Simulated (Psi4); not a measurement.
# DLPNO-MP2/jun-cc-pVTZ (density fitting, density fitting for correlation, pno convergence normal) run of NO+ (nitrosonium)

What is the energy change on altering one bond length of NO+ (nitrosonium) at DLPNO-MP2/jun-cc-pVTZ (density fitting, density fitting for correlation, pno convergence normal)? 

The calculation is run with Psi4 1.11.

6 further runs of the same task are left out: 1 that didn't finish, 5 set aside as unsound or not needed.

## Step 1: The molecule

NO+: 2 atoms, total charge +1, spin state singlet. SMILES: `N#[O+]`. Geometry: the measured bond length.

Bond lengths: N1–O2 1.063 Å.

## Step 2: The energy at DLPNO-MP2/jun-cc-pVTZ (density fitting, density fitting for correlation, pno convergence normal)

job.dat reads:

```
memory 1.6 GB

molecule molecule1 {
  1 1
  N      0.00000000     0.00000000     0.00000000
  O      0.00000000     0.00000000     2.00919461
  units au
  symmetry c1
}

set {
  basis           jun-cc-pVTZ
  scf_type        df
  pno_convergence normal
}

result, w = energy("dlpno-mp2", return_wfn=True)
```

Run with:

```
psi4 -i job.dat -o job.out -n 1
```

job.out, cut to the lines that bear on the results:

```text
[...]
  Running in c1 symmetry.
[...]
  Nuclear repulsion =   27.871864537801041
[...]
  Multiplicity = 1
[...]
  Nalpha       = 7
  Nbeta        = 7
[...]
    Number of basis functions: 78
[...]
   @DF-RHF iter   1:  -128.90452798660380   -1.21254e-01   4.53777e-03 ADIIS/DIIS
[...]
    Orbital Energies [Eh]
    ---------------------
    Doubly Occupied:
       1A    -21.208392     2A    -16.236338     3A     -2.152905
       4A     -1.349349     5A     -1.149517     6A     -1.149517
       7A     -1.139020
[...]
  @DF-RHF Final Energy:  -128.96593121674792
   => Energetics <=
    Nuclear Repulsion Energy =             27.8718645378010415
    One-Electron Energy =                -224.9055119248747587
    Two-Electron Energy =                  68.0677161703258093
    Total Energy =                       -128.9659312167479186
[...]
 Multipole Moments:
 ------------------------------------------------------------------------------------
     Multipole            Electronic (a.u.)      Nuclear  (a.u.)        Total (a.u.)
 ------------------------------------------------------------------------------------
 L = 1.  Multiply by 2.5417464519 to convert [e a0] to [Debye]
 Dipole X            :         -0.0000000            0.0000000           -0.0000000
 Dipole Y            :          0.0000000            0.0000000            0.0000000
 Dipole Z            :         -0.2574969            0.0040314           -0.2534655
 Magnitude           :                                                    0.2534655
[...]
  @LMP2 iter   6:  -0.434639471427 -1.941e-08  2.549e-07
[...]
```

Run time: 4.5 s. Hardware: 1 thread of AMD EPYC 7R43 (Zen 3), shared host; peak memory 0.21 GiB.

## Step 3: The distorted shape at the same level

input.inp reads:

```
memory 1600 mb

molecule {
  1 1
  N      0.000000     0.000000    -0.106280
  O      0.000000     0.000000     1.063220
  symmetry c1
}

set {
  basis jun-cc-pVTZ
  scf_type df
  pno_convergence normal
}

energy_value, wavefunction = energy("dlpno-mp2", return_wfn=True)
```

Run with:

```
psi4 -n 1 input.inp input.out
```

input.out, cut to the lines that bear on the results:

```text
[...]
  Running in c1 symmetry.
[...]
  Nuclear repulsion =   25.338968616947415
[...]
  Multiplicity = 1
[...]
  Nalpha       = 7
  Nbeta        = 7
[...]
    Number of basis functions: 78
[...]
   @DF-RHF iter   1:  -128.83383544856449   -3.80873e-01   5.14678e-03 DIIS/ADIIS
[...]
    Orbital Energies [Eh]
    ---------------------
    Doubly Occupied:
       1A    -21.211023     2A    -16.275947     3A     -2.043111
       4A     -1.363993     5A     -1.123220     6A     -1.084893
       7A     -1.084893
[...]
  @DF-RHF Final Energy:  -128.91141307678424
   => Energetics <=
    Nuclear Repulsion Energy =             25.3389686169474153
    One-Electron Energy =                -220.1266031156442580
    Two-Electron Energy =                  65.8762214219125894
    Total Energy =                       -128.9114130767842425
[...]
 Multipole Moments:
 ------------------------------------------------------------------------------------
     Multipole            Electronic (a.u.)      Nuclear  (a.u.)        Total (a.u.)
 ------------------------------------------------------------------------------------
 L = 1.  Multiply by 2.5417464519 to convert [e a0] to [Debye]
 Dipole X            :         -0.0000000            0.0000000           -0.0000000
 Dipole Y            :         -0.0000000            0.0000000           -0.0000000
 Dipole Z            :         -0.3929021            0.0044343           -0.3884677
 Magnitude           :                                                    0.3884677
[...]
  @LMP2 iter   6:  -0.474604333806 -3.461e-08  3.193e-07
[...]
```

Run time: 3.9 s. Hardware: 1 thread of AMD EPYC 7R43 (Zen 3), shared host; peak memory 0.21 GiB.

## Step 4: Summary of results

At DLPNO-MP2/jun-cc-pVTZ (density fitting, density fitting for correlation, pno convergence normal):

```
                                                         quantity          value
                                        first shape: total energy  -129.40058 Eh
                 first shape: HOMO energy (Hartree–Fock orbitals)      -30.99 eV
                 first shape: LUMO energy (Hartree–Fock orbitals)       -7.61 eV
               first shape: HOMO–LUMO gap (Hartree–Fock orbitals)       23.39 eV
                                  first shape: correlation energy     -434.6 mEh
                                    distorted shape: total energy  -129.38602 Eh
             distorted shape: HOMO energy (Hartree–Fock orbitals)      -29.52 eV
             distorted shape: LUMO energy (Hartree–Fock orbitals)       -9.03 eV
           distorted shape: HOMO–LUMO gap (Hartree–Fock orbitals)       20.49 eV
                              distorted shape: correlation energy     -474.6 mEh
energy change with the N1–O2 bond stretched from 1.063 to 1.169 Å       0.396 eV
```

In words: With the N1–O2 bond stretched from 1.063 to 1.169 Å the energy rises by 0.40 eV (38.2 kJ/mol). The first shape isn't relaxed at this level, so the change isn't measured from a minimum.
